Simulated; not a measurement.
Input (RPA@PBE/cc-pVTZ):

Input:
```yaml
crystal:
  periodic: [false, false, false]
  atoms:
    - {symbol: C, position_ang: [0.00313871, 0.00322016, 0.46466816]}
    - {symbol: C, position_ang: [0.00177110, 1.41418985, -0.05949539]}
    - {symbol: H, position_ang: [-0.00580762, 1.46685517, -1.19524775]}
    - {symbol: H, position_ang: [-0.87855294, 1.98317546, 0.26908926]}
    - {symbol: H, position_ang: [0.88819067, 1.98046155, 0.25717418]}
    - {symbol: C, position_ang: [1.22363514, -0.70949310, -0.05303159]}
    - {symbol: H, position_ang: [1.26834455, -0.74770811, -1.18850734]}
    - {symbol: H, position_ang: [2.15786680, -0.22632205, 0.26389091]}
    - {symbol: H, position_ang: [1.27221630, -1.75500801, 0.28046707]}
    - {symbol: C, position_ang: [-1.22641294, -0.70572957, -0.03650824]}
    - {symbol: H, position_ang: [-1.28655024, -0.74378352, -1.17127689]}
    - {symbol: H, position_ang: [-1.27370326, -1.75109721, 0.29763699]}
    - {symbol: H, position_ang: [-2.15479637, -0.21969735, 0.29297591]}
basis:
  gaussian:
    orbitals: cc-pVTZ
hamiltonian:
  xc: pbe
total_charge: -1
magnetization: {spin_polarized: false}
correlation: {method: rpa, electrons: outside_noble_gas}
```

Output:

```
Functional definition: PBE
integrals: 0.59 GiB planned
1378 factors; integrals over basis functions are off by at most 1.4e-3 eV
mean field: 1.50 GiB planned
mean field evaluation 1: about -4277.4659 eV, gradient 6.5e1 eV
mean field evaluation 2: about -4277.4516 eV, gradient 6.5e1 eV
mean field evaluation 4: about -4286.0814 eV, gradient 3.3e1 eV
mean field evaluation 8: about -4288.5216 eV, gradient 7.5e-1 eV
mean field evaluation 16: about -4288.5225 eV, gradient 3.7e-5 eV
mean field evaluation 32: about -4247.2372 eV, gradient 6.3e1 eV
mean field -4288.52253252 eV, -157.6002962051 hartree, gradient 3.4e-6 eV, S^2 0.000000; 0 other end points of the search recorded, 0 dependent functions left out
4 core orbitals not correlated
reference -4261.71387469 eV, -156.6150962014 hartree; 13, 13 occupied and 229, 229 virtual orbitals, 1378 factors
Total energy: -4295.70116041 eV, -157.8641059141 hartree
```

It need not be the lowest isomer of its formula. Whether it binds its extra electron was not tested at this geometry.
